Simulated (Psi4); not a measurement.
# OH− (hydroxide): HF/STO-3G

Aim: the energy change on altering one bond length of OH− (hydroxide) at HF/STO-3G, from 2 runs. 

The results are computed with Psi4 1.11.

1 further run of the same task is left out (set aside as unsound or not needed).

### 1 The system as given

The species is OH− (2 atoms), meant as a singlet with charge -1. As SMILES, `[OH-]`. Geometry: relaxed at PBE0-D4/def2-TZVPD.

Bond lengths: O1–H2 0.964 Å.

### 2 A single-point energy at HF/STO-3G

ho.xyz reads:

```xyz
2
HO
O      0.411800    -0.131800     0.212500
H     -0.411800     0.131800    -0.212500
```

ho_ase.py reads:

```python
import numpy as np
from ase.calculators.psi4 import Psi4
from ase.io import read

mol = read('ho.xyz')
calc = Psi4(atoms=mol, method='scf', basis='STO-3G', memory='1600MB', num_threads=1, charge=-1, multiplicity=1, label='psi4-calc')
calc.psi4.set_options({'puream': True, 'e_convergence': 1e-09, 'd_convergence': 1e-08, 'scf_type': 'pk'})
mol.calc = calc

print(f'energy: {mol.get_potential_energy():.6f} eV')
```

On the command line:

```console
$ python ho_ase.py
```

psi4-calc.dat, shortened:

```text
[...]
  Running in c1 symmetry.
[...]
  Nuclear repulsion =    4.393567039872163
[...]
  Multiplicity = 1
[...]
  Nalpha       = 5
  Nbeta        = 5
[...]
    Number of basis functions: 6
[...]
   @RHF iter   1:   -73.92541559425732   -4.23885e-01   6.17474e-02 DIIS/ADIIS
[...]
   @RHF iter   6:   -74.05624424077013   -5.00222e-12   1.24398e-09 DIIS
[...]
    Orbital Energies [Eh]
    ---------------------
    Doubly Occupied:
       1A    -19.375835     2A     -0.594068     3A      0.072839
       4A      0.251983     5A      0.251983
[...]
  @RHF Final Energy:   -74.05624424077013
   => Energetics <=
    Nuclear Repulsion Energy =              4.3935670398721633
    One-Electron Energy =                -118.1134254564430819
    Two-Electron Energy =                  39.6636141758007881
    Total Energy =                        -74.0562442407701269
[...]
 Multipole Moments:
 ------------------------------------------------------------------------------------
     Multipole            Electronic (a.u.)      Nuclear  (a.u.)        Total (a.u.)
 ------------------------------------------------------------------------------------
 L = 1.  Multiply by 2.5417464519 to convert [e a0] to [Debye]
 Dipole X            :          0.7057541           -0.7260996           -0.0203455
 Dipole Y            :         -0.2258824            0.2323942            0.0065118
 Dipole Z            :          0.3641883           -0.3746872           -0.0104989
 Magnitude           :                                                    0.0238027
[...]
```

The script printed:

```text
Memory set to   1.490 GiB by Python driver.
  Threads set to 1 by Python driver.

  Memory set to   1.490 GiB by Python driver.
  Threads set to 1 by Python driver.
energy: -2015.173050 eV
```

Wall time 3.9 s (1 thread of Intel Xeon Platinum 8175M at 2.50GHz (Skylake/Cascade Lake), shared host); peak memory 0.19 GiB.

### 3 The distorted shape: energy and forces at HF/STO-3G

ho.in reads:

```
memory 1600 mb

molecule {
  -1 1
  O
  H 1 1.445301
  symmetry c1
  no_reorient
  no_com
}

set globals {
  basis         STO-3G
  reference     rhf
  puream        true
  e_convergence 1e-09
  d_convergence 1e-08
  scf_type      pk
}

energy_value, wavefunction = gradient('hf', return_wfn=True)
print_variables()
```

On the command line:

```console
$ psi4 ho.in ho.out -n 1
```

ho.out:

```text
[...]
  Running in c1 symmetry.
[...]
  Nuclear repulsion =    2.929090677554364
[...]
  Multiplicity = 1
[...]
  Nalpha       = 5
  Nbeta        = 5
[...]
    Number of basis functions: 6
[...]
   @RHF iter   1:   -73.70704716374088   -5.34236e-01   7.86576e-02 DIIS/ADIIS
[...]
   @RHF iter   7:   -74.01644764940905   -1.42109e-13   4.33463e-11 DIIS
[...]
    Orbital Energies [Eh]
    ---------------------
    Doubly Occupied:
       1A    -19.570197     2A     -0.607926     3A      0.103187
       4A      0.143383     5A      0.143383
[...]
  @RHF Final Energy:   -74.01644764940905
   => Energetics <=
    Nuclear Repulsion Energy =              2.9290906775543641
    One-Electron Energy =                -114.3147354480432512
    Two-Electron Energy =                  37.3691971210798357
    Total Energy =                        -74.0164476494090451
[...]
 Multipole Moments:
 ------------------------------------------------------------------------------------
     Multipole            Electronic (a.u.)      Nuclear  (a.u.)        Total (a.u.)
 ------------------------------------------------------------------------------------
 L = 1.  Multiply by 2.5417464519 to convert [e a0] to [Debye]
 Dipole X            :          0.0000000            0.0000000            0.0000000
 Dipole Y            :          0.0000000            0.0000000            0.0000000
 Dipole Z            :         -2.1766592            1.2742017           -0.9024575
 Magnitude           :                                                    0.9024575
[...]
  -Total Gradient:
     Atom            X                  Y                   Z
    ------   -----------------  -----------------  -----------------
       1        0.000000000000     0.000000000000    -0.098437177325
       2       -0.000000000000    -0.000000000000     0.098437177325
[...]
```

Wall time 3.3 s (1 thread of Intel Xeon Platinum 8175M at 2.50GHz (Skylake/Cascade Lake), shared host); peak memory 0.18 GiB.

### 4 What came out

At HF/STO-3G:

| quantity | value |
| --- | --- |
| first shape: total energy | -74.05624 Eh |
| first shape: HOMO energy | 6.86 eV |
| first shape: LUMO energy | 34.04 eV |
| first shape: HOMO–LUMO gap (to an unbound level, set by the basis) | 27.18 eV |
| distorted shape: total energy | -74.01645 Eh |
| distorted shape: HOMO energy | 3.90 eV |
| distorted shape: LUMO energy | 23.53 eV |
| distorted shape: HOMO–LUMO gap (to an unbound level, set by the basis) | 19.63 eV |
| distorted shape: largest force on an atom | 5.062 eV/Å |
| energy change with the O1–H2 bond stretched from 0.964 to 1.445 Å | 1.083 eV |

With the O1–H2 bond stretched from 0.964 to 1.445 Å the energy rises by 1.08 eV (25 kcal/mol). The first shape isn't relaxed at this level, so the change isn't measured from a minimum. The minimal basis adds a large error of its own. The HOMO (first shape) lies at positive energy, 6.86 eV: the electron is unbound at this level or held by a compact basis; values depend on the basis. The HOMO (distorted shape) lies at positive energy, 3.90 eV: the electron is unbound at this level or held by a compact basis; values depend on the basis.
